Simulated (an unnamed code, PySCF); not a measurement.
Complex: CH4 (SMILES C) (first 5 atoms) with C2H4 (SMILES C=C); geometry from B3LYP-D3(BJ)/def2-TZVP, rigid monomers moved along the line of their centres of mass till H2···C6 is 2.72 Å.
(charge 0, multiplicity 1):
```xyz
11

C      0.011    -0.014    -0.449
H      0.575     0.141     0.469
H      0.588     0.348    -1.300
H     -0.193    -1.077    -0.575
H     -0.931     0.531    -0.392
C     -0.520     0.017     2.956
C      0.506     0.002     3.794
H     -0.910    -0.892     2.516
H     -1.011     0.940     2.672
H      0.897     0.913     4.232
H      0.997    -0.921     4.077
```

Interaction energies are E(AB) − E(A) − E(B) at the monomers' geometry in the complex; basis-set methods are counterpoise corrected.

Cores are frozen in the correlated methods. CBS: X⁻³ extrapolation of the correlation energy, Hartree–Fock from the larger set.

Run with the unnamed code; PySCF for the dispersion terms.

PBE/def2-TZVPPD gives 1.1 kJ/mol for the interaction energy.

Question: How do the other levels lie against it? Give each less PBE: PBE-D3(BJ)/def2-TZVPPD, r2SCAN/def2-TZVPPD, B3LYP/def2-TZVPPD, wB97M-V/def2-TZVPPD, MP2/CBS(aug-cc-pVDZ, aug-cc-pVTZ), MP2/CBS(aug-cc-pVDZ, aug-cc-pVTZ) + ΔCCSD(T)/aug-cc-pVDZ.

Answer: PBE-D3(BJ)/def2-TZVPPD -3.5; r2SCAN/def2-TZVPPD -1.0; B3LYP/def2-TZVPPD 2.7; wB97M-V/def2-TZVPPD -2.1; MP2/CBS(aug-cc-pVDZ, aug-cc-pVTZ) -2.8; MP2/CBS(aug-cc-pVDZ, aug-cc-pVTZ) + ΔCCSD(T)/aug-cc-pVDZ -2.5 kJ/mol. 1 of 6 lie above PBE; the widest gap is to PBE-D3(BJ)/def2-TZVPPD.
